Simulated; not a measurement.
Input (CCSD(T)/aug-cc-pVDZ):

Input:
```yaml
crystal:
  periodic: [false, false, false]
  atoms:
    - {symbol: C, position_ang: [0.01102909, 0.00659034, 0.69372728]}
    - {symbol: C, position_ang: [-0.01102909, -0.00659034, -0.69372728]}
    - {symbol: H, position_ang: [-0.20866404, 0.91610177, 1.25199051]}
    - {symbol: H, position_ang: [0.24863065, -0.89222006, 1.26189918]}
    - {symbol: H, position_ang: [0.21203297, 0.89129169, -1.26921414]}
    - {symbol: H, position_ang: [-0.25199958, -0.91517340, -1.24467556]}
basis:
  gaussian:
    orbitals: aug-cc-pVDZ
total_charge: 1
magnetization: {spin_polarized: true, initial_magnetization: 1}
correlation: {method: ccsd_t, electrons: outside_noble_gas}
output: {forces: true}
```

Output:

```
Functional definition: HF
integrals: 0.12 GiB planned
812 factors; integrals over basis functions are off by at most 4.6e-4 eV
mean field: 0.17 GiB planned
mean field evaluation 1: about -2111.9753 eV, gradient 2.0e1 eV
mean field evaluation 2: about -2111.9753 eV, gradient 2.0e1 eV
mean field evaluation 4: about -2114.6803 eV, gradient 2.1e0 eV
mean field evaluation 8: about -2114.8245 eV, gradient 6.0e-4 eV
mean field evaluation 16: about -2114.8168 eV, gradient 4.4e-1 eV
mean field -2114.82449066 eV, -77.7183665524 hartree, gradient 1.7e-6 eV, S^2 0.760307; 0 other end points of the search recorded, 0 dependent functions left out
2 core orbitals not correlated
reference -2114.82449066 eV, -77.7183665524 hartree; 6, 5 occupied and 74, 75 virtual orbitals, 812 factors
densities: 0.68 GiB planned
second order -6.21991417 eV of doubles, -0.00000000 eV of singles
coupled cluster: 0.45 GiB planned
cycle   1  -6.91756254 eV  change   -7.0e-1 eV  update   5.6e-2
cycle   2  -7.15084417 eV  change   -2.3e-1 eV  update   1.9e-2
cycle   3  -7.17279638 eV  change   -2.2e-2 eV  update   9.5e-3
cycle   4  -7.17371960 eV  change   -9.2e-4 eV  update   5.9e-3
cycle   5  -7.17498076 eV  change   -1.3e-3 eV  update   3.4e-3
cycle   6  -7.17531354 eV  change   -3.3e-4 eV  update   1.3e-3
cycle   7  -7.17545813 eV  change   -1.4e-4 eV  update   5.1e-4
cycle   8  -7.17544450 eV  change    1.4e-5 eV  update   1.5e-4
cycle   9  -7.17544785 eV  change   -3.4e-6 eV  update   5.0e-5
cycle  10  -7.17546503 eV  change   -1.7e-5 eV  update   1.7e-5
cycle  11  -7.17546622 eV  change   -1.2e-6 eV  update   5.6e-6
cycle  12  -7.17546338 eV  change    2.8e-6 eV  update   1.7e-6
cycle  13  -7.17546188 eV  change    1.5e-6 eV  update   5.7e-7
perturbative correction -0.19133620 eV, -0.0070314758 hartree
the calculation of the forces begins
Total energy: -2122.19128875 eV, -77.9890913887 hartree
Atom 0 at     0.011029     0.006590     0.693727 Å, force     0.012269     0.007331     0.771733 eV/Å
Atom 1 at    -0.011029    -0.006590    -0.693727 Å, force    -0.012269    -0.007331    -0.771733 eV/Å
Atom 2 at    -0.208664     0.916102     1.251991 Å, force    -0.042355     0.384367     0.194887 eV/Å
Atom 3 at     0.248631    -0.892220     1.261899 Å, force     0.048644    -0.380609     0.200707 eV/Å
Atom 4 at     0.212033     0.891292    -1.269214 Å, force     0.043781     0.380422    -0.202175 eV/Å
Atom 5 at    -0.252000    -0.915173    -1.244676 Å, force    -0.050070    -0.384180    -0.193419 eV/Å
Dipole moment:    -0.000000     0.000000    -0.000000 e Å
```
